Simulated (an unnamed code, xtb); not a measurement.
**C3H3N: which of two isomers lies lower**

Structure a is `C=CC#N`, a singlet and structure b is `[C-]#[N+]C=C`, a singlet. Both are isolated molecules in the gas phase, relaxed with PBE0-D3(BJ)/def2-SVP.

a (Å):

```xyz
7

C    -0.2153   -1.8122   -1.5088
C     0.7796   -1.2749   -0.7936
C     1.1724    0.0942   -0.9090
N     1.5036    1.2026   -0.9903
H    -0.7870   -1.2217   -2.2288
H    -0.4800   -2.8648   -1.3866
H     1.3470   -1.8747   -0.0745
```

b (Å):

```
atom    x (Å)    y (Å)    z (Å)
   C  -1.3663  -2.1223   0.2599
   C   0.1470  -1.0480  -1.4871
   C   1.4491  -0.8124  -1.3117
   N  -0.6503  -1.6279  -0.5326
   H  -0.3724  -0.7896  -2.4153
   H   1.9556  -1.0750  -0.3806
   H   2.0285  -0.3477  -2.1107
```

Estimate E(b) − E(a) at the level CCSD(T)/def2-TZVP.

Calculated at CCSD(T)/def2-TZVP: E(b) − E(a) = +22.3 kcal/mol, so structure a lies lower.

How the difference moves with the method:

| level | geometry | E(b) − E(a) (kcal/mol) | departure from the last row (kcal/mol) | job, with rough time for the two |
| --- | --- | --- | --- | --- |
| GFN2-xTB | GFN2-xTB | +19.5 | −2.7 | optimisation |
| HF/STO-3G | GFN2-xTB | +22.2 | 0.0 | single point, 0.98 s |
| r2SCAN-D4/def2-SVP | GFN2-xTB | +20.1 | −2.1 | single point, 7.8 s |
| PBE0-D3(BJ)/def2-SVP | PBE0-D3(BJ)/def2-SVP | +19.8 | −2.4 | optimisation, 61 s |
| HF/def2-TZVP | PBE0-D3(BJ)/def2-SVP | +17.4 | −4.8 | part of the CCSD(T) run |
| MP2/def2-TZVP | PBE0-D3(BJ)/def2-SVP | +25.1 | +2.9 | part of the CCSD(T) run |
| CCSD(T)/def2-TZVP | PBE0-D3(BJ)/def2-SVP | +22.3 |  | single point, 2.1 min |

As drawn, b has 1 C–N in place of 1 C–C.

None of the levels shown reverses the order. The largest departure from CCSD(T)/def2-TZVP is that of HF/def2-TZVP, 4.8 kcal/mol.

With harmonic frequencies from PBE0-D3(BJ)/def2-SVP (ideal gas, rigid rotor, one conformer each, 298.15 K, 1 atm): on the last row, ΔE + ΔZPE = +22.0, ΔH = +22.1, ΔG = +22.0 kcal/mol.

The correlated steps freeze 4 core orbitals. Codes used: unnamed code, xtb 6.7.1; the last row on 1 thread of AMD EPYC (Zen 3) on a shared host.
